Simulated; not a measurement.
Chalcopyrite CuGaS2 was calculated with RPBE (PAW).

Run with plane-wave cutoff 520 eV, 10×10×10 k mesh, Fermi–Dirac smearing 0.01 eV, no spin polarisation, scalar-relativistic PAW data made under PBE.

On both sides of the equilibrium volume: at 19.470 Å³/atom the pressure is 1.41 GPa and the direct gap at Γ 0.677 eV; at 20.265 Å³/atom they are -1.25 GPa and 0.495 eV. The fitted bulk modulus is 66.1 GPa.

Q: Work out the volume deformation potential of this gap and its pressure coefficient, in two ways.

A: a_V = dE_g/d ln V = (0.495 − 0.677)/ln(20.265/19.470) = -4.55 eV. Since dP = −B d ln V, dE_g/dP = −a_V/B = 69 meV/GPa. Straight from the pressures: (0.677 − 0.495)/(1.41 − (-1.25)) = 68 meV/GPa. At this level and over this range the gap at Γ widens under pressure.

Spin–orbit coupling is not included.

The program is a quantum-chemistry and plane-wave code.
